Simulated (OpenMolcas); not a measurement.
**A workflow on OH− (hydroxide)**

Wanted: a series of 9 runs (HF/6-31G, CASSCF(8,5)/6-31G, CASPT2(8,5)/6-31G, CASPT2[IPEA 0](8,5)/6-31G, SC-NEVPT2(8,5)/6-31G, PC-NEVPT2(8,5)/6-31G, MC-PDFT[tPBE](8,5)/6-31G, MRCI(8,5)/6-31G, and more) of OH− (hydroxide). 

The results are computed with OpenMolcas 26.06.

### Step 1. The system as given

The species is OH− (2 atoms), meant as a singlet with charge -1. As SMILES, `[OH-]`. The O1–H2 distance was set to 1.927 Å, away from the relaxed value.

### Step 2. The energy at HF/6-31G (run 1)

Contents of step1.inp:

```
* HO Hartree-Fock
&GATEWAY
BasLib = $CurrDir
BasisSet
O.6-31G....
O1 1.235401 -0.395400 0.637501 angstrom
End of Basis
BasisSet
H.6-31G....
H2 -0.411800 0.131800 -0.212500 angstrom
End of Basis
&SEWARD
&SCF
Charge = -1
PrOrbitals = 1 1
```

The basis set 6-31G is read from a file made from the Basis Set Exchange's data (not shown).

The run is started by

```sh
$ export MOLCAS_MEM=1860
$ pymolcas step1.inp > step1.log
```

The log of the run:

```text
--- Start Module: gateway ---
[...]
--- Stop Module: gateway /rc=_RC_ALL_IS_WELL_ ---
--- Start Module: seward ---
[...]
      Basis functions           11
--- Stop Module: seward /rc=_RC_ALL_IS_WELL_ ---
--- Start Module: scf ---
[...]
       Convergence after  14 Iterations
[...]
::    Total SCF energy                                -75.1845575239
[...]
      Total spin, S                                     0.0000000000
[...]
      Total electronic charge=   10.000000
      Total            charge=   -1.000000
[...]
      Dipole Moment (debye):
      Origin of the operator (angstrom)=    1.1378   -0.3642    0.5871
                   X=  3.0327E+00               Y= -9.7064E-01               Z=  1.5650E+00           Total=  3.5480E+00
      Center of Charge (angstrom)
[...]
--- Stop Module: scf /rc=_RC_ALL_IS_WELL_ ---
[...]
```

It took 1.3 s on 1 thread of Arm Neoverse V2, shared host; peak memory 0.37 GiB.

### Step 3. The energy at CASSCF(8,5)/6-31G (run 2)

Contents of step2.inp:

```
* HO CASSCF
>>> EXPORT MOLCAS_PRINT=2
&GATEWAY
BasLib=$CurrDir
BasisSet
O.6-31G....
O1 1.235401 -0.395400 0.637501 angstrom
End of Basis
BasisSet
H.6-31G....
H2 -0.411800 0.131800 -0.212500 angstrom
End of Basis
&SEWARD
&RASSCF
FileOrb=$CurrDir/step1.ScfOrb
Spin=1
Nactel=8 0 0
Inactive=1
Ras2=5
OrbListing=Nothing
```

The basis set 6-31G is read from a file made from the Basis Set Exchange's data (not shown).

The run is started by

```sh
$ export MOLCAS_MEM=1860
$ pymolcas step2.inp > step2.log
```

The log of the run:

```text
--- Start Module: gateway ---
[...]
--- Stop Module: gateway /rc=_RC_ALL_IS_WELL_ ---
--- Start Module: seward ---
[...]
      Basis functions           11
--- Stop Module: seward /rc=_RC_ALL_IS_WELL_ ---
--- Start Module: rasscf ---
[...]
      Number of active orbitals                  5
[...]
      Spin quantum number                      0.0
[...]
      Active orbitals                            5
[...]
      Number of CSFs                            15
[...]
      Number of root(s) required                 1
[...]
      Convergence after  9 iterations
[...]
      printout of CI-coefficients larger than  0.05 for root  1
      energy=     -75.253278
      conf/sym  11111     Coeff  Weight
             1  22220  -0.92442 0.85455
             4  22202   0.37807 0.14294
      Natural orbitals and occupation numbers for root  1
      sym 1:   1.998320   1.998320   1.998320   1.714129   0.290909
      ************************************************************************************************************************
      *                                                    Final results                                                     *
[...]
::    RASSCF root number  1 Total energy:    -75.25327781
[...]
      Total electronic charge=   10.000000
      Total            charge=   -1.000000
[...]
      Dipole Moment (debye):
      Origin of the operator (angstrom)=    1.1378   -0.3642    0.5871
                   X=  7.0958E-01               Y= -2.2711E-01               Z=  3.6616E-01           Total=  8.3015E-01
      Center of Charge (angstrom)
[...]
--- Stop Module: rasscf /rc=_RC_ALL_IS_WELL_ ---
[...]
```

Wall time 1.3 s (1 thread of Arm Neoverse V2, shared host); peak memory 0.37 GiB.

Runs 3 to 8 aren't shown in full; the table further down has their settings and results.

### Step 4. The energy at MRACPF(8,5)/6-31G (run 9)

Contents of step9.input:

```
>>> EXPORT MOLCAS_PRINT=2

&GATEWAY
 BasLib=$CurrDir
 BasisSet
 O.6-31G....
 O1 1.235401 -0.395400 0.637501 angstrom
 End of Basis
 BasisSet
 H.6-31G....
 H2 -0.411800 0.131800 -0.212500 angstrom
 End of Basis

&SEWARD

&RASSCF
 FileOrb=$CurrDir/step2.RasOrb
 Spin=1
 Nactel=8 0 0
 Inactive=1
 Ras2=5
 OrbListing=Nothing

&MOTRA
 LumOrb
 Frozen=1

&GUGA
 Electrons=8
 Spin=1
 Inactive=0
 Active=5
 CIAll=1

&MRCI
 ACPF
```

The basis set 6-31G is read from a file made from the Basis Set Exchange's data (not shown).

The run is started by

```sh
$ export MOLCAS_MEM=1860
$ pymolcas step9.input > step9.log
```

The log of the run:

```text
--- Start Module: gateway ---
[...]
--- Stop Module: gateway /rc=_RC_ALL_IS_WELL_ ---
[...]
      Basis functions           11
[...]
      Number of active orbitals                  5
[...]
      Spin quantum number                      0.0
[...]
      Active orbitals                            5
[...]
      Number of CSFs                            15
[...]
      Number of root(s) required                 1
[...]
      Convergence after  4 iterations
[...]
      printout of CI-coefficients larger than  0.05 for root  1
      energy=     -75.253278
      conf/sym  11111     Coeff  Weight
             1  22220  -0.92442 0.85455
             4  22202   0.37807 0.14294
      Natural orbitals and occupation numbers for root  1
      sym 1:   1.998320   1.998320   1.998320   1.714129   0.290910
      ************************************************************************************************************************
      *                                                    Final results                                                     *
[...]
::    RASSCF root number  1 Total energy:    -75.25327781
[...]
      Dipole Moment (debye):
      Origin of the operator (angstrom)=    1.1378   -0.3642    0.5871
                   X=  7.0958E-01               Y= -2.2711E-01               Z=  3.6616E-01           Total=  8.3015E-01
      Center of Charge (angstrom)
[...]
      *** WARNING: Default frozen orbitals is overwritten by user input.
      *** Default values:   1
[...]
--- Start Module: guga ---
[...]
--- Stop Module: guga /rc=_RC_ALL_IS_WELL_ ---
--- Start Module: mrci ---
[...]
       USE THE DEFAULT ACPF G-VALUE GFAC=  0.25000000000000000
[...]
    MR ACPF CALCULATION.
[...]
            REFERENCE CI ENERGY:   -75.25327781
[...]
        ACPF CORRELATION ENERGY:    -0.09585763
                    ACPF ENERGY:   -75.34913544
[...]
      Total electronic charge=   10.000000
      Total            charge=   -1.000000
[...]
  ACPF State   1     Total energy:    -75.34913544
[...]
--- Stop Module: mrci /rc=_RC_ALL_IS_WELL_ ---
[...]
```

Run time: 1.4 s. Hardware: 1 thread of Arm Neoverse V2, shared host; peak memory 0.37 GiB.

### Step 5. The series

| run | level | active rule | inactive | energy (Eh) | wall time |
| --- | --- | --- | --- | --- | --- |
| 1 | HF/6-31G | – | – | -75.184558 | 1.3 s |
| 2 | CASSCF(8,5)/6-31G | full valence | 1 | -75.253278 | 1.3 s |
| 3 | CASPT2(8,5)/6-31G | full valence | 1 | -75.344969 | 1.3 s |
| 4 | CASPT2[IPEA 0](8,5)/6-31G | full valence | 1 | -75.346204 | 1.3 s |
| 5 | SC-NEVPT2(8,5)/6-31G | full valence | 1 | -75.330504 | 1.3 s |
| 6 | PC-NEVPT2(8,5)/6-31G | full valence | 1 | -75.331194 | 1.3 s |
| 7 | MC-PDFT[tPBE](8,5)/6-31G | full valence | 1 | -75.511398 | 1.4 s |
| 8 | MRCI(8,5)/6-31G | full valence | 1 | -75.346984 | 1.4 s |
| 9 | MRACPF(8,5)/6-31G | full valence | 1 | -75.349135 | 1.4 s |

### Step 6. Summary of results

```
                              quantity         value
run 9, MRACPF(8,5)/6-31G: total energy  -75.34914 Eh
```

Below the HF energy at the same shape and in the same basis (6-31G): CASSCF(8,5) -68.7 mEh; CASPT2(8,5) -160.4 mEh; CASPT2[IPEA 0](8,5) -161.6 mEh; SC-NEVPT2(8,5) -145.9 mEh; PC-NEVPT2(8,5) -146.6 mEh; MRCI(8,5) -162.4 mEh. Active-space methods hold only the correlation inside their space unless a perturbation or CI step follows. All runs together took 12 s, the longest 1.4 s.
